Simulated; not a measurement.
hcp Zn, treated with PBE (PAW).

Numerical settings: plane-wave cutoff 500 eV, 22×22×1 k mesh (along the axes of the cell as run), Fermi–Dirac smearing 0.1 eV, scalar-relativistic PAW data made under PBE.

**Question.** Predict the surface energy of the (10-11) face and work function of the (10-11) face.

**Answer.** 
- surface energy of the (10-11) face = 0.71 J/m²
- work function of the (10-11) face = 4.13 eV

The slab of 12 atoms is relaxed and unreconstructed.

Static lattice: no zero-point or thermal effects.

Cost on a shared machine: around 50 core-minutes (rough).
